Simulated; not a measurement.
Two isomers of C8H8: A = `C12C3C4C1C1C2C3C41`, B = `c1ccc2c(c1)CC2`.

Computed with an electronic-structure code on PBE0-D4/def2-TZVP structures; ΔE is electronic, products minus reactants. CCSD(T)/CBS is the MP2 limit (def2-TZVPP, def2-QZVPP) plus CCSD(T) − MP2 in def2-TZVPP, frozen cores. Functionals use def2-TZVPP. B3LYP here is the variant with VWN-RPA as its local correlation; programs differ in this.

Q: Which isomer does CCSD(T)/CBS put lower? Give the gap. (Best estimate.)

A: The calculation gave: B, by 412.3 kJ/mol.

Q: Give E(B) − E(A) in kJ/mol with CCSD/def2-TZVPP, B2PLYP, ωB97M-V, MP2/def2-TZVPP, PBE-D4, B3LYP, B3LYP-D4. (An estimate is asked.)

A: the program gave: CCSD/def2-TZVPP -404.5, B2PLYP -457.1, ωB97M-V -397.2, MP2/def2-TZVPP -423.8, PBE-D4 -411.9, B3LYP -471.5, B3LYP-D4 -468.3. None reverses the order clearly.

Q: Does the order hold for the free energy at 298.15 K (harmonic terms from PBE0-D4)? (Best estimate.)

A: Computed: Yes: G(B) − G(A) = -421.8 kJ/mol.

Largest T1 diagnostic: 0.010.

In def2-TZVPP, CCSD(T) changes the Hartree–Fock value by +58.9 kJ/mol (the triples alone add −5.5 kJ/mol) and MP2 by +45.0 kJ/mol. From r2SCAN to r2SCAN0 (25 % exact exchange), in def2-TZVPP and without D4, E(B) − E(A) moves by +19.3 kJ/mol.

Wall times of runs on species here (16 atoms): PBE0-D4/def2-TZVPP single point (2 runs), 3.6 to 4.6 s each; PBE0-D4/def2-TZVP vibrational analysis (2 runs), 2.3 to 3.1 min each. They ran on one NVIDIA H100 GPU, with 2 threads of AMD EPYC 7R13. The hosts and some GPUs were shared with other jobs. The program was a development build.
